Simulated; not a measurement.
Ideal-gas functions of ClH5Si2, SMILES `[SiH3][SiH2]Cl` at 298.15 K and 1 bar, from a frequency run at PBE0-D4/def2-TZVP.

Molar mass 96.66 g/mol, point group Cs (symmetry number 1), electronic degeneracy 1, moments of inertia 47.129, 224.755, 260.067 u Å². Harmonic wavenumbers (cm⁻¹, unscaled): 103, 118, 350, 410, 509, 550, 586, 703, 800, 875, 932, 933, 944, 2215, 2225, 2231, 2232, 2241.

Use S(trans) = R[1.5 ln M + 2.5 ln T − 1.1517]; rotational temperatures θ = 24.2544 K / I; S(rot) = R[ln(√π/σ · √(T³/θAθBθC)) + 1.5]; for each mode x = 1.438777 ν̃/T, S = R[x/(eˣ − 1) − ln(1 − e⁻ˣ)] and H = RT x/(eˣ − 1); 1 cm⁻¹ = 0.0119627 kJ/mol; R = 8.31446 J/(mol·K).

Q: By hand: the entropy, in J/(mol·K).

A: Translation 165.9. Rotation: θ = 0.5146, 0.1079, 0.0933 K, giving 110.2. Vibration, mode by mode: 14.21, 13.11, 4.88, 3.88, 2.66, 2.28, 1.98, 1.27, 0.87, 0.65, 0.51, 0.51, 0.49, 0.00, 0.00, 0.00, 0.00, 0.00, in all 47.3. Electronic 0.0. Sum 323.4 J/(mol·K).

Q: By hand: H − E and G − E in kJ/mol, counted from the electronic energy.

A: Zero-point energy ½ × 18957 × 0.0119627 = 113.4; thermal vibration 8.0; translation, rotation and pV give 4 RT = 9.9. H − E = 131.3 kJ/mol, and G − E = 131.3 − 298.15 × 323.4/1000 = 34.9 kJ/mol.

Vibration gives 15 % of the entropy, 27.3 J/(mol·K) of it from the modes under 150 cm⁻¹: soft modes count most, and the harmonic formula is weakest for them.

Wall times of runs on this molecule (8 atoms): PBE0-D4/def2-TZVP relaxation, 17 s; PBE0-D4/def2-TZVP vibrational analysis, 69 s. They ran on 2 threads (processor not recorded). The program was a development build.
